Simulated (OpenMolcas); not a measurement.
# H3O+ (oxonium), step by step, part 2 of 3

OpenMolcas 26.06. The steps go on from the part before.

### 5 The energy at SC-NEVPT2(2,2)/STO-3G (run 4)

step4.input

```
&GATEWAY
 BasLib=$CurrDir
 Coord
 4
 angstrom
 O        0.181970      -0.056700      -0.052760
 H        0.219060       0.918440       0.015140
 H       -0.408890      -0.368290      -0.767380
 H        0.007860      -0.493450       0.805020
 Basis=STO-3G
 Group=NoSym

&SEWARD

&RASSCF
 FileOrb=$CurrDir/step2.RasOrb
 Spin=1
 Nactel=2 0 0
 Inactive=4
 Ras2=2
 OrbListing=Nothing

&CASPT2
 SC-NEVPT2
 Frozen=1
```

The basis set STO-3G is read from a file made from the Basis Set Exchange's data (not shown).

On the command line:

```console
$ export MOLCAS_MEM=1860
$ pymolcas step4.input > step4.log
```

Output:

```text
--- Start Module: gateway ---

                                              &GATEWAY

                       available to each process: 1.9 GB of memory, 1 thread

 Basis Set     1 Label: O.STO-3G
 Basis set is read from library:.
 basistype.tbl is not found

 Basis Set     2 Label: H.STO-3G
 Basis set is read from library:.
 basistype.tbl is not found

++    Symmetry information:
      ---------------------

                    Character Table for C1

                             E
                    a        1  x, y, xy, Rz, z, xz, Ry, yz, Rx, I
--

++    Basis set information:
      ----------------------

      Basis set label: O.STO-3G.........

      Electronic valence basis set:
      ------------------
      Associated Effective Charge   8.000000 au
      Associated Actual Charge      8.000000 au
      Nuclear Model: Point charge

      Shell  nPrim  nBasis  Cartesian Spherical Contaminant
         s       6       2        X
         p       3       1        X

      Basis set label: H.STO-3G.........

      Electronic valence basis set:
      ------------------
      Associated Effective Charge   1.000000 au
      Associated Actual Charge      1.000000 au
      Nuclear Model: Point charge

      Shell  nPrim  nBasis  Cartesian Spherical Contaminant
         s       3       1        X
--

++    Molecular structure info:
      -------------------------

                    ************************************************
                    **** Cartesian Coordinates / bohr, angstrom ****
                    ************************************************

     Center  Label                x              y              z                     x              y              z
        1      O1               0.343873      -0.107147      -0.099702              0.181970      -0.056700      -0.052760
        2      H2               0.413963       1.735600       0.028610              0.219060       0.918440       0.015140
        3      H3              -0.772690      -0.695967      -1.450138             -0.408890      -0.368290      -0.767380
        4      H4               0.014853      -0.932485       1.521267              0.007860      -0.493450       0.805020

                    ***************************************
                    *    InterNuclear Distances / bohr    *
                    ***************************************

               1 O1            2 H2            3 H3            4 H4
    1 O1       0.000000
    2 H2       1.848539        0.000000
    3 H3       1.848540        3.083401        0.000000
    4 H4       1.848507        3.083179        3.083085        0.000000

                    *******************************************
                    *    InterNuclear Distances / angstrom    *
                    *******************************************

               1 O1            2 H2            3 H3            4 H4
    1 O1       0.000000
    2 H2       0.978205        0.000000
    3 H3       0.978205        1.631666        0.000000
    4 H4       0.978188        1.631548        1.631498        0.000000

                    **************************************
                    *    Valence Bond Angles / degree    *
                    **************************************
                          Atom centers                 Phi
                      2 H2       1 O1       3 H3       113.03
                      2 H2       1 O1       4 H4       113.01
                      3 H3       1 O1       4 H4       113.01
--

            Nuclear Potential Energy             13.95630736 au

--- Stop Module: gateway /rc=_RC_ALL_IS_WELL_ ---

--- Start Module: seward ---

                                              &SEWARD

                       available to each process: 1.9 GB of memory, 1 thread

               SEWARD will generate:
                  Multipole Moment integrals up to order  2
                  Kinetic Energy integrals
                  Nuclear Attraction integrals (point charge)
                  One-Electron Hamiltonian integrals
                  Velocity integrals
                  Orbital angular momentum around (  0.2710  -0.0844  -0.0786 )
                  Velocity quadrupole around (  0.2710  -0.0844  -0.0786 )
                  Two-Electron Repulsion integrals

                   Integrals are discarded if absolute value <: 1.00E-14
                   Integral cutoff threshold is set to       <: 1.00E-16

            Nuclear Potential Energy             13.95630736 au

      Basis set specifications :
      Symmetry species         a
      Basis functions            8

--- Stop Module: seward /rc=_RC_ALL_IS_WELL_ ---

--- Start Module: rasscf ---

                                              &RASSCF

                       available to each process: 1.9 GB of memory, 1 thread

      Header of the ONEINT file:
      --------------------------

      OrdInt status: non-squared

      Cartesian coordinates in angstrom:
      -----------------------------------------------------
      No.  Label        X            Y            Z
      -----------------------------------------------------
       1   O1         0.18197000  -0.05670000  -0.05276000
       2   H2         0.21906000   0.91844000   0.01514000
       3   H3        -0.40889000  -0.36829000  -0.76738000
       4   H4         0.00786000  -0.49345000   0.80502000
      -----------------------------------------------------
      Nuclear repulsion energy =   13.95630736

++    Wave function specifications:
      -----------------------------

      Number of closed shell electrons           8
      Number of electrons in active shells       2
      Max number of holes in RAS1 space          0
      Max nr of electrons in RAS3 space          0
      Number of inactive orbitals                4
      Number of active orbitals                  2
      Number of secondary orbitals               2
      Spin quantum number                      0.0
      State symmetry                             1
--

++    Orbital specifications:
      -----------------------

      Symmetry species                           1
                                                 a
      Frozen orbitals                            0
      Inactive orbitals                          4
      Active orbitals                            2
      RAS1 orbitals                              0
      RAS2 orbitals                              2
      RAS3 orbitals                              0
      Secondary orbitals                         2
      Deleted orbitals                           0
      Number of basis functions                  8
--

++    CI expansion specifications:
      ----------------------------

      Number of CSFs                             3
      Number of spin combinations                3
      Number of determinants                     4
      Number of root(s) required                 1
      Root chosen for geometry opt.              1
      CI root used                               1

      highest root included in the CI            1
      max. size of the explicit Hamiltonian      3
--

++    Optimization specifications:
      ----------------------------

      RASSCF algorithm: Conventional
      Maximum number of macro iterations       200
      Maximum number of SX iterations          100
      Threshold for RASSCF energy            1.000E-08
      Threshold for max MO rotation          1.000E-01
      Threshold for max BLB element          1.000E-04
      Level shift parameter                  5.000E-01
      Make Quasi-Newton update
--

      The MO-coefficients are taken from the file:
      step2.RasOrb
      Title: RASSCF average (pseudo-natural) orbitals

      Total molecular charge    1.00

      ************************************************************************************************************************
      *                                            Wave function control section                                             *
      ************************************************************************************************************************

                                         RASSCF iterations: Energy and convergence statistics
                                         ----------------------------------------------------

          iter iter root      energy       change     param      element    value   shift minimum  type update hh:mm:ss
 Nr of preliminary CI iterations:   1
        1   1    5    1   -75.33453514    0.00E+00   8.78E-04    2   6 1  1.15E-04*  0.00   0.00    SX    NO    0:00:00
        2   1    4    1   -75.33453519   -5.30E-08*  1.27E-03    2   6 1  5.01E-05   0.00   0.00    SX    NO    0:00:00
        3   1    4    1   -75.33453528   -9.28E-08* -1.83E-03    5   7 1 -2.55E-05   0.00   0.00    SX    NO    0:00:00
        4   1    5    1   -75.33453547   -1.90E-07* -2.63E-03    5   7 1 -3.67E-05   0.00   0.00    SX    NO    0:00:00
        5   1    5    1   -75.33453587   -3.94E-07* -3.91E-03    5   7 1 -5.27E-05   0.00   2.50    LS   YES    0:00:00
        6   1    5    1   -75.33453671   -8.45E-07* -5.77E-03    5   7 1 -7.63E-05   0.00   2.50    LS   YES    0:00:00
        7   1    5    1   -75.33453853   -1.81E-06* -1.75E-02    5   7 1 -1.11E-04*  0.00   2.50    QN   YES    0:00:00
        8   1    4    1   -75.33453511    3.41E-06* -1.75E-02    2   6 1  9.49E-06   0.00  -0.50    LS   YES    0:00:00
        9   1    5    1   -75.33453853   -3.41E-06* -2.45E-02    5   7 1 -1.10E-04*  0.00   2.50    LS   YES    0:00:00
       10   1    5    1   -75.33455367   -1.51E-05* -3.87E-02    5   7 1 -2.49E-04*  0.00   2.50    QN   YES    0:00:00
       11   1    4    1   -75.33453528    1.84E-05* -3.66E-02    5   7 1 -2.33E-05   0.00  -0.50    LS   YES    0:00:00
       12   1    5    1   -75.33455189   -1.66E-05* -4.77E-02    5   7 1 -2.38E-04*  0.00   2.50    LS   YES    0:00:00
       13   1    5    1   -75.33461254   -6.07E-05* -7.24E-02    5   7 1 -4.75E-04*  0.00   2.50    QN   YES    0:00:00
       14   1    5    1   -75.33453759    7.50E-05* -6.30E-02    5   7 1 -8.73E-05   0.00  -0.50    LS   YES    0:00:00
       15   1    5    1   -75.33459700   -5.94E-05* -7.50E-02    5   7 1 -4.31E-04*  0.00   2.50    LS   YES    0:00:00
       16   1    6    1   -75.33476241   -1.65E-04* -1.11E-01*   5   7 1 -7.15E-04*  0.00   2.50    QN   YES    0:00:00
       17   1    5    1   -75.33455255    2.10E-04* -8.81E-02    5   7 1 -2.17E-04*  0.00  -0.50    LS   YES    0:00:00
       18   1    6    1   -75.33470104   -1.48E-04* -9.67E-02    5   7 1 -6.38E-04*  0.00   2.50    LS   YES    0:00:00
       19   1    6    1   -75.33501535   -3.14E-04* -1.44E-01*   4   5 1 -9.12E-04*  0.00   2.50    QN   YES    0:00:00
       20   1    5    1   -75.33459886    4.16E-04* -1.06E-01*   4   5 1 -3.91E-04*  0.00  -0.50    LS   YES    0:00:00
       21   1    6    1   -75.33487132   -2.72E-04* -1.09E-01*   4   5 1 -8.01E-04*  0.00   2.50    LS   YES    0:00:00
       22   1    6    1   -75.33533839   -4.67E-04* -1.64E-01*   4   5 1 -1.06E-03*  0.00   2.50    QN   YES    0:00:00
       23   1    6    1   -75.33469038    6.48E-04* -1.14E-01*   4   7 1 -6.58E-04*  0.00  -0.50    LS   YES    0:00:00
       24   1    6    1   -75.33509276   -4.02E-04* -1.13E-01*   4   5 1 -9.60E-04*  0.00   2.50    LS   YES    0:00:00
       25   1    7    1   -75.33569514   -6.02E-04* -1.60E-01*   5   8 1  1.14E-03*  0.00   2.50    QN   YES    0:00:00
       26   1    6    1   -75.33485998    8.35E-04* -1.08E-01*   4   7 1 -9.51E-04*  0.00  -0.50    LS   YES    0:00:00
       27   1    6    1   -75.33536349   -5.04E-04* -1.05E-01*   4   5 1 -1.07E-03*  0.00   2.50    LS   YES    0:00:00
[... 160 lines of this table left out ...]
      188   1    8    1   -75.33931666    1.93E-03* -1.40E-01*   4   6 1 -5.35E-03*  0.00  -0.50    LS   YES    0:00:00
      189   1    8    1   -75.34022362   -9.07E-04* -1.21E-01*   4   6 1 -7.55E-03*  0.00   2.50    LS   YES    0:00:00
      190   1    9    1   -75.34123301   -1.01E-03* -2.57E-01*   4   6 1 -9.89E-03*  0.00   2.50    QN   YES    0:00:00
      191   1    8    1   -75.33932327    1.91E-03* -1.39E-01*   4   6 1 -5.31E-03*  0.00  -0.50    LS   YES    0:00:00
      192   1    8    1   -75.34022081   -8.98E-04* -1.20E-01*   4   6 1 -7.51E-03*  0.00   2.50    LS   YES    0:00:00
      193   1    9    1   -75.34122086   -1.00E-03* -2.56E-01*   4   6 1 -9.86E-03*  0.00   2.50    QN   YES    0:00:00
      194   1    8    1   -75.33932993    1.89E-03* -1.38E-01*   4   6 1 -5.27E-03*  0.00  -0.50    LS   YES    0:00:00
      195   1    8    1   -75.34021804   -8.88E-04* -1.20E-01*   4   6 1 -7.48E-03*  0.00   2.50    LS   YES    0:00:00
      196   1    9    1   -75.34120879   -9.91E-04* -2.54E-01*   4   6 1 -9.83E-03*  0.00   2.50    QN   YES    0:00:00
      197   1    8    1   -75.33933664    1.87E-03* -1.37E-01*   4   6 1 -5.23E-03*  0.00  -0.50    LS   YES    0:00:00
      198   1    8    1   -75.34021533   -8.79E-04* -1.19E-01*   4   6 1 -7.44E-03*  0.00   2.50    LS   YES    0:00:00
      199   1    9    1   -75.34119679   -9.81E-04* -2.53E-01*   4   6 1 -9.79E-03*  0.00   2.50    QN   YES    0:00:00
      200   1    8    1   -75.33934341    1.85E-03* -1.37E-01*   4   6 1 -5.20E-03*  0.00  -0.50    LS   YES    0:00:00
      No convergence after200 iterations
      201   1    8    1   -75.34021267   -8.69E-04* -1.37E-01*   4   6 1 -7.40E-03*  0.00  -0.50    LS   YES    0:00:00

      ************************************************************************************************************************
                                                      Wave function printout:
                       occupation of active orbitals, and spin coupling of open shells (u,d: Spin up or down)
      ************************************************************************************************************************

      Note: transformation to natural orbitals
      has been made, which may change the order of the CSFs.

      printout of CI-coefficients larger than  0.05 for root  1
      energy=     -75.340213
      conf/sym  11     Coeff  Weight
             1  20   0.99738 0.99476
             3  02  -0.07239 0.00524

      Natural orbitals and occupation numbers for root  1
      sym 1:   1.989518   0.010482

      ************************************************************************************************************************
      *                                                    Final results                                                     *
      ************************************************************************************************************************

++    Final optimization conditions:
      ------------------------------

      Average CI energy                             -75.34021267
      RASSCF energy for state  1                    -75.34021267
      Super-CI energy                                -0.00028265
      RASSCF energy change                           -0.00086926
      Max change in MO coefficients               1.576E-01
      Max non-diagonal density matrix element    -1.367E-01
      Maximum BLB matrix element                 -7.404E-03
      (orbital pair   4,   6 in symmetry   1)
      Norm of electronic gradient            1.432E-02
--

      Final state energy(ies):
      ------------------------

::    RASSCF root number  1 Total energy:    -75.34021267
      Von Neumann Entropy (Root   1) =  0.04725

      Mulliken population analysis for root number:  1
      -----------------------------------------------

++    Molecular charges:
      ------------------

      Mulliken charges per centre
      ---------------------------

                O1      H2      H3      H4
      Total    8.2460  0.5829  0.5932  0.5780

      N-E     -0.2460  0.4171  0.4068  0.4220

      Total electronic charge=   10.000000

      Total            charge=    1.000000
--

      Expectation values of various properties for root number:  1
      -----------------------------------------------------------

++    Molecular properties:
      ---------------------

      Charge (e):
                      =    1.0000
      Dipole Moment (debye):
      Origin of the operator (angstrom)=    0.1434   -0.0447   -0.0416
                   X= -1.6527E+00               Y=  5.2876E-01               Z=  5.3577E-01           Total=  1.8160E+00
      Center of Charge (angstrom)
                     X=   -0.20068293               Y=    0.06540263               Z=    0.06996826
      Quadrupole Moment (debye*angstrom):
      Origin of the operator (angstrom)=    0.1434   -0.0447   -0.0416
                  XX= -5.2764E+00              XY=  7.9619E-01              XZ=  7.2540E-01              YY= -2.9300E+00
                  YZ= -2.5646E-01              ZZ= -2.9037E+00
      In traceless form (debye*angstrom)
                  XX= -2.3595E+00              XY=  1.1943E+00              XZ=  1.0881E+00              YY=  1.1600E+00
                  YZ= -3.8469E-01              ZZ=  1.1995E+00
--

      Average orbitals are written to the RASORB file
      Natural orbitals for root   1 are written to the RASORB.1 file
      Spin density orbitals for root   1 are written to the SPDORB.1 file

--- Stop Module: rasscf /rc=_RC_NOT_CONVERGED_ ---
--- Module rasscf spent 4 seconds ---

.#######################.
.# Convergence problem #.
.#######################.

    Timing: Wall=5.19 User=4.06 System=1.10
```

It took 5.7 s on 1 thread of Arm Neoverse V1, shared host; peak memory 0.37 GiB.

The iterations ended before the threshold was met.

(Part 2 of 3 ends here.)
